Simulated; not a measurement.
Reaction: CH2F2 (SMILES FCF) → CH2F (SMILES F[CH2], doublet) + F (doublet) (the C-F bond breaks)
Each species at its own B3LYP-D3(BJ)/def2-TZVP minimum.

Quantity: bond dissociation energy (enthalpy at 298 K, B3LYP-D3(BJ) rigid-rotor harmonic-oscillator terms), in kcal/mol. Radicals and triplets start from unrestricted determinants; spin-orbit coupling is neglected. CBS(X,Y): correlation extrapolated as X^-3, Hartree-Fock from the larger set (Q,5: extrapolated as (X+1)exp(-9√X)). A bracket is a step between two methods taken in the basis named. Functionals run without relativity, which enters their misses. Double hybrids freeze cores in their MP2 part. 'core' is core correlation in cc-pwCVTZ, 'X2C' scalar relativity in cc-pVTZ-DK, both at CCSD(T).

CCSD(T)/CBS(cc-pVQZ,cc-pV5Z) + [CCSDT(Q) - CCSD(T)]/cc-pVTZ + core + X2C gives 120.1 kcal/mol.

How far off this value is PBE/def2-TZVPD, in which direction, and which of these levels come nearer: r2SCAN/def2-TZVPD, B3LYP/def2-TZVPD, wB97M-V/def2-TZVPD, B2PLYP/def2-TZVPD, CCSD(T)/CBS(cc-pVQZ,cc-pV5Z) + core + X2C?

PBE gives 122.0 kcal/mol, 1.9 kcal/mol above it. Differences of the others: r2SCAN/def2-TZVPD -4.7; B3LYP/def2-TZVPD -5.0; wB97M-V/def2-TZVPD -0.8; B2PLYP/def2-TZVPD -3.3; CCSD(T)/CBS(cc-pVQZ,cc-pV5Z) + core + X2C 0.1 kcal/mol. Nearer than PBE: wB97M-V/def2-TZVPD, CCSD(T)/CBS(cc-pVQZ,cc-pV5Z) + core + X2C.
